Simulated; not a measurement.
A made-up structure of C₃H₅O (charge +1), closed shell:

```
atom    x (Å)    y (Å)    z (Å)
  C1   0.1353   0.6465  -0.6489
  C2  -0.3332  -0.0865   0.4810
  C3   0.6616  -0.7696  -0.2620
  O4  -1.0759  -0.1709   1.4803
  H5   0.7754   1.5094  -0.4709
  H6  -0.5252   0.7400  -1.5097
  H7   0.3539  -1.6232  -0.8643
  H8  -0.3549   1.2108   0.1027
  H9  -1.6471   0.6122   1.6194
```

It is relaxed with PBE-D4/def2-SVP and then PBE0-D4/def2-TZVP. Atoms count as bonded within 1.22 times the sum of their covalent radii (H–H: 0.88 Å). The end point is not checked to be a true minimum.

**Question.** Does its bonding change? (A judgement: the text doesn't fix the answer.)

**Answer.** Computed: Yes. Formed: none; broken: C1–C2.

Where it ends: The first stage lowers the energy by 4.13 eV in 21 steps. It ends as C₃H₅O ([CH3][CH][C][OH]), total charge +1:
C1  (0.296, 0.980, -0.967)
C2  (-0.618, -0.327, 0.940)
C3  (0.005, -0.263, -0.170)
O4  (-1.087, -0.382, 2.071)
H5  (1.377, 1.047, -1.100)
H6  (-0.171, 0.878, -1.948)
H7  (0.321, -1.240, -0.550)
H8  (-0.069, 1.878, -0.474)
H9  (-2.062, -0.501, 2.125)
(Å)

Labels in which every atom is bracketed show which atoms are joined, not bond orders.

For scale, one of the runs: PBE0-D4/def2-TZVP relaxation, 154 basis functions, launched by `dft run in.yaml --threads 2 --pin off --events-out ev --progress --plain --max-ram 4352MiB`. Hardware: 2 CPU threads of an Arm Neoverse V1, shared host. Wall time about 37 s.
